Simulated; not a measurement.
# BH2SO (SMILES O[B]S) at UHF/STO-3G

What is the vertical doublet–quartet gap of BH2SO at UHF/STO-3G? 

The results are computed with an electronic-structure code.

52 further runs of the same task are left out: 52 set aside as unsound or not needed. Runs told in other sessions of the task aren't counted.

### Step 1. The molecule

BH2SO: 5 atoms, total charge 0, spin state doublet. SMILES: `O[B]S`. The shape is that of a PBE0-D4/def2-TZVP optimisation. This is a higher conformer, about 7 kJ/mol above the lowest found by a separate search.

Bond lengths: O1–B2 1.334 Å, B2–S3 1.785 Å, O1–H4 0.966 Å, S3–H5 1.356 Å. Angles: O1–B2–S3 132.0°, B2–O1–H4 116.7°, B2–S3–H5 99.8°.

### Step 2. The energy at UHF/STO-3G

Input file molecule.yaml:

```yaml
crystal:
  periodic: [false, false, false]
  atoms:
    - symbol: O
      position_ang: [-1.294700, -0.054700, -0.435600]
    - symbol: B
      position_ang: [-0.454300, 0.825600, 0.109700]
    - symbol: S
      position_ang: [1.253800, 0.694200, 0.611100]
    - symbol: H
      position_ang: [-0.947100, -0.940000, -0.604700]
    - symbol: H
      position_ang: [1.492100, -0.598600, 0.278200]
basis:
  gaussian:
    orbitals: STO-3G
magnetization:
  spin_polarized: true
  initial_magnetization: 1
hamiltonian:
  xc: hf
accuracy: high
output: {orbitals: {seedname: orbitals}}
```

Launch:

```sh
$ dft run molecule.yaml --threads 1 --pin off --max-ram 2610MiB --events-out events.jsonl --progress --plain --runs-dir runs
```

The log of the run:

```text
Warning: RAYON_NUM_THREADS=1 ignored (pool sized by the plan → 1); use --threads N
Functional definition: HF
  name "HF"
  exchange = exact_x
  correlation = 0
374 factors; integrals over basis functions are off by at most 3.2e-8 eV
mean field evaluation 1: about -13400.5279 eV, gradient 1.5e1 eV
mean field evaluation 2: about -13400.6009 eV, gradient 1.5e1 eV
mean field evaluation 4: about -13402.6903 eV, gradient 2.0e0 eV
mean field evaluation 8: about -13402.7657 eV, gradient 4.3e-4 eV
mean field -13402.76459022 eV, -492.5425139706 hartree, gradient 2.0e-8 eV, S^2 0.757245; 0 other end points of the search recorded, 0 dependent functions left out
reference -13402.76459022 eV, -492.5425139706 hartree; 16, 15 occupied and 5, 6 virtual orbitals, 374 factors
Total energy: -13402.76459022 eV, -492.5425139706 hartree
```

Run time: 0.12 s. Hardware: 1 thread of Arm Neoverse V2, shared host.

### Step 3. The quartet, same level

Input file job.yaml:

```yaml
basis:
  gaussian:
    orbitals: STO-3G
crystal:
  periodic: [false, false, false]
  atoms:
    - {symbol: O, position_ang: [-1.294700, -0.054700, -0.435600]}
    - {symbol: B, position_ang: [-0.454300, 0.825600, 0.109700]}
    - {symbol: S, position_ang: [1.253800, 0.694200, 0.611100]}
    - {symbol: H, position_ang: [-0.947100, -0.940000, -0.604700]}
    - {symbol: H, position_ang: [1.492100, -0.598600, 0.278200]}
accuracy: high
output:
  orbitals: {seedname: orbitals}
hamiltonian:
  xc: hf
magnetization:
  spin_polarized: true
  initial_magnetization: 3
```

Launch:

```sh
$ dft run job.yaml --threads 1 --pin off --max-ram 2610MiB --events-out events.jsonl --progress --plain --runs-dir runs
```

The log of the run:

```text
Warning: RAYON_NUM_THREADS=1 ignored (pool sized by the plan → 1); use --threads N
[... 4 set-up lines as earlier in the session ...]
374 factors; integrals over basis functions are off by at most 3.2e-8 eV
mean field evaluation 1: about -13393.0913 eV, gradient 1.7e1 eV
mean field evaluation 2: about -13393.2058 eV, gradient 1.7e1 eV
mean field evaluation 4: about -13396.2199 eV, gradient 2.5e0 eV
mean field evaluation 8: about -13396.3658 eV, gradient 1.6e-3 eV
mean field evaluation 16: about -13385.2347 eV, gradient 2.1e1 eV
mean field evaluation 32: about -13395.5312 eV, gradient 8.0e-4 eV
mean field -13396.36426074 eV, -492.3073062005 hartree, gradient 1.9e-8 eV, S^2 3.756289; 1 other end points of the search recorded, 0 dependent functions left out
reference -13396.36426074 eV, -492.3073062005 hartree; 17, 14 occupied and 4, 7 virtual orbitals, 374 factors
Total energy: -13396.36426074 eV, -492.3073062005 hartree
```

It took 0.16 s on 1 thread of Arm Neoverse V2, shared host.

### Step 4. Outcome

Level: UHF/STO-3G.

| quantity | value |
| --- | --- |
| doublet: total energy | -492.54251 Eh |
| doublet: HOMO energy (highest over α and β) | -6.86 eV |
| doublet: LUMO energy (lowest over α and β) | 8.46 eV |
| doublet: ⟨S²⟩ | 0.757 |
| quartet: total energy | -492.30731 Eh |
| quartet: HOMO energy (highest over α and β) | -1.17 eV |
| quartet: LUMO energy (lowest over α and β) | 2.15 eV |
| quartet: ⟨S²⟩ | 3.756 |
| vertical energy of the quartet above the doublet | 6.400 eV |

In words: At this shape the quartet lies 6.40 eV (618 kJ/mol) above the doublet. In a minimal basis such a difference can be off by several eV, whatever the method.
